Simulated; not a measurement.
How far each method lies from UCCSDT(Q) for Si2N, sextet

Geometry: that of the Si2N, quartet, kept fixed.

```xyz
3

Si    0.0000    0.0000    1.6398
N     0.0000    0.0000   -0.0213
Si    0.0000    0.0000   -1.6185
```

Basis cc-pVTZ. Correlated methods freeze the noble-gas cores, which leaves 13 electrons in 87 orbitals. Prefix R: restricted or restricted open-shell reference; prefix U: unrestricted. Active spaces: valence = (13e, 12o) chosen from the atoms' valence shells.

Full CI isn't at hand for all of this; UCCSDT(Q) serves as the reference, and is uncertain by about the last step of the cluster series. The frozen core follows each run's orbitals, which can shift R against U totals by a few meV.

Unrestricted rows (U) aren't spin-pure: their determinants' ⟨S²⟩ exceeds S(S+1) by up to 0.33, so they mix in states of higher spin. HF rows are the lowest solutions found. Coupled cluster chose its determinant by trial CCSD, here up to 0.49 eV above the lowest Hartree–Fock solution of its kind, and MP2 stands on that determinant too.

* UHF ⟨S²⟩: 8.790
* ⟨S²⟩ of the determinant under UCCSD: 9.085
* T1 diagnostic (RCCSD): 0.0623
* largest doubles amplitude (RCCSD): 0.071
* T1 diagnostic (UCCSD): 0.0547

```csv
level,E − E(determinant under the R cluster runs) (eV)
RMP2,-8.6724
UMP2,-8.3481
RCCSD,-9.1437
UCCSD,-9.1887
RCCSD(T),-9.6967
UCCSD(T),-9.6849
```

Problem. Estimate how far UCCSDT(Q) in cc-pVTZ lies from RCCSD(T). The table doesn't fix it; the size of (T) and the diagnostics are the guide.

Solution. UCCSDT(Q) in cc-pVTZ lies 8.9 kJ/mol below RCCSD(T), which is 17 % of the (T) step (-53.4 kJ/mol). T1 is raised, but (T) still catches most of what CCSD lacks. The miss exceeds 1 kcal/mol.

The other levels:

```csv
level,E − E(UCCSDT(Q)) (kJ/mol),share of correlation (%),wall time
UHF†,868.1,–,11 s
BCCD(T),8.6,99.09,50 s (H100)
RCCSDT,5.9,99.37,–
UCCSDT,4.9,99.48,–
RCCSDT(Q),1.6,99.83,2.6 min (H100)
CASSCF (valence space)†,702.9,–,–
NEVPT2 (valence space)†,204.7,–,48 s (H100)
```

A dagger marks rows that describe another state than the reference (another or a broken symmetry, a higher spin or other natural occupations), so the difference isn't the method's error.

The correlation energy at UCCSDT(Q), counted from the determinant under the R cluster runs, is -9.789 eV. That run took 54 s on 2 threads of AMD EPYC 7R13 with a shared H100 80 GB, shared host.

Run but not shown, since their state or frozen core can't be matched to the reference's or they repeat it: RHF.

Times hold each run's SCF and search for its determinant on a shared host, so for small cases they say little of a method's own cost; rows without a card ran on 1 thread of AMD EPYC 7R13.
